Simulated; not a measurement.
# 1T (CdI2-type) PdTe2: properties by level of theory

```tsv
level (code)	lattice constant a (Å)	c axis length (Å)
BLYP	4.181	5.613
PBEsol+SOC	4.038	5.096
PBE-D4	4.052	5.060
```

Caveats: for a layered or molecular solid the relaxed cell lies over 5 % above the published volume, where the minimum can be shallow (BLYP); the cell comes from a level without a dispersion term, which matters for the spacing of layers, chains or molecules (BLYP, PBEsol+SOC). The program's density-functional and Hartree–Fock values are scalar-relativistic unless marked +SOC, with PAW data made under PBE.

Static lattice: no zero-point or thermal effects.

The program is a code for electronic structure.
